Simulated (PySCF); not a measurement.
# How long do these jobs take?

Single jobs in PySCF with density fitting, those on clusters of several parts including the runs of the parts alone, on shared hosts, each launched as `OMP_NUM_THREADS=1 python cluster_run.py task.json out`; times are rough.

```
system (of a reaction: its main species)  parts or species                                                                                                   job  basis functions        threads × CPU  wall time  peak memory (GiB)
                                 ZrHSCl3                 4                                                               reaction energy, PBE0-D3(BJ)/def2-TZVPD              235  1 × Arm Neoverse N1       56 s               0.76
                               Si2H3Cl3O                 4                                                               reaction energy, wB97M-D3(BJ)/def2-TZVP              234  1 × Arm Neoverse N1       61 s               0.82
                                 CH6BNSi                 1  excited states, CAM-B3LYP/def2-SVPD, 6 singlets, 2 triplets, polarisability, ionisation by delta-SCF              132  1 × Arm Neoverse N1       28 s               0.59
                     K+ and acetonitrile                 2                                                       spin-spin couplings, B3LYP/pcJ-1, pcSseg-1 on K              149  1 × Arm Neoverse N1       26 s                0.7
                K+ and hydrogen fluoride                 2                                           NMR shieldings, BLYP/def2-TZVP, charges and field gradients               70  1 × Arm Neoverse N1      7.3 s               0.33
```

| system (of a reaction: its main species) | parts or species | job | basis functions | threads × CPU |
| --- | --- | --- | --- | --- |
| K+ and methanol | 2 | spin-spin couplings, B3LYP/pcJ-1, pcSseg-1 on K | 132 | 1 × Arm Neoverse N1 |
| hydrogen cyanide and carbon monoxide | 2 | spin-spin couplings, B3LYP/pcJ-1 | 118 | 1 × Arm Neoverse N1 |
| GeBH5SO2 | 1 | NMR shieldings, PBE0/pcSseg-1, charges and field gradients, grids of densities and orbitals | 141 | 1 × Arm Neoverse N1 |

Problem. Estimate wall time and peak memory of the jobs in the second table.

Solution. K+ and methanol, spin-spin couplings: 21 s, 0.57 GiB; hydrogen cyanide and carbon monoxide, spin-spin couplings: 11 s, 0.46 GiB; GeBH5SO2, NMR shieldings: 29 s, 0.82 GiB.
